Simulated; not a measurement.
The C1–O2 bond of CH4O (SMILES CO) is stretched (multiplicity 1, the rest rigid).
Geometry at rest (charge 0, multiplicity 1):
| atom | x (Å) | y (Å) | z (Å) |
|---|---|---|---|
| C | -0.6298 | 0.1547 | 0.1504 |
| O | 0.6788 | -0.2477 | -0.2292 |
| H | -0.7986 | 0.0500 | 1.2280 |
| H | -1.3246 | -0.5022 | -0.3709 |
| H | -0.8462 | 1.1881 | -0.1429 |
| H | 1.3172 | 0.3169 | 0.2173 |

Frozen-core correlation.

Run with an electronic-structure code (Gaussian basis) for Hartree–Fock, density functionals and correlated methods. Each number belongs to the level named beside it.

FIC-MRCISD+Q on CASSCF(4,3)/cc-pVTZ, total energies (hartree):

```tsv
R (Å)	CASSCF	MRCISD	weight c² of the reference
1.421	-115.111282	-115.503848	0.91041
2.486	-114.993833	-115.367379	0.90864
4.546	-114.976482	-115.344155	0.91047
```

Q: Add the Davidson correction (E_MRCISD − E_CASSCF)(1 − c²)/c² and give the energies above the first point at the three levels.

A: 
Corrections (hartree): -0.038631, -0.037558, -0.036156. Above the first point (kcal/mol):
- R = 2.486 Å: CASSCF 73.7, MRCISD 85.6, with the correction 86.3
- R = 4.546 Å: CASSCF 84.6, MRCISD 100.2, with the correction 101.8

Doubts at one or more of the structures used: active orbitals that take no part (FIC-MRCISD+Q on CASSCF(4,3)/cc-pVTZ).

The program is a first-principles code.
